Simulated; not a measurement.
in.yaml

```yaml
crystal:
  periodic: [false, false, false]
  atoms:
    - {symbol: B, position_ang: [-0.120212, -0.002984, 1.577390]}
    - {symbol: Na, position_ang: [0.024206, -0.002984, -0.877224]}
    - {symbol: H, position_ang: [0.343581, -0.984479, 1.546419]}
    - {symbol: H, position_ang: [0.393685, 1.084540, 1.543074]}
basis:
  gaussian: {orbitals: def2-mTZVP, point_charges: [{charge: 1.00, position_ang: [4.827, -0.710, 0.268]}]}
magnetization: {spin_polarized: false, initial_magnetization: 6}
correlation: {method: fic_nevpt4_sd, electrons: outside_noble_gas, active_space: {window: {electrons: 2, orbitals: 4}}}
```

```sh
$ dft run in.yaml --threads 1 --pin off --events-out ev --progress --plain --max-ram 2393MiB
```

(1) How does this run end?

## Answers

(1) Stopped by an error. The input was made wrong on purpose (far too many unpaired electrons), so the run isn't a sound calculation of what was asked.
```
407 factors; integrals over basis functions are off by at most 9.8e-4 eV
mean field evaluation 1: about -5083.4015 eV, gradient 1.7e1 eV
mean field evaluation 2: about -5083.4460 eV, gradient 1.7e1 eV
mean field evaluation 4: about -5086.6511 eV, gradient 5.0e0 eV
mean field evaluation 8: about -5087.2907 eV, gradient 4.0e-1 eV
mean field evaluation 16: about -5087.5680 eV, gradient 1.1e0 eV
mean field evaluation 32: about -5088.1014 eV, gradient 1.8e0 eV
mean field evaluation 64: about -5087.4035 eV, gradient 5.8e-2 eV
mean field -5088.22897834 eV, -186.9889660286 hartree, gradient 2.4e-6 eV, S^2 12.000000; 7 other end points of the search recorded, 0 dependent functions left out
reference -5088.22897834 eV, -186.9889660286 hartree; 12, 6 occupied and 27, 33 virtual orbitals, 407 factors
Error: 2 electrons in 4 orbitals form no window around the highest filled level of the reference
```

Timing: the run behind this (4 atoms in its input) lasted 0.51 s of wall time on one thread of Arm Neoverse V1. The host was shared, so the time is rough. The program was a development build.
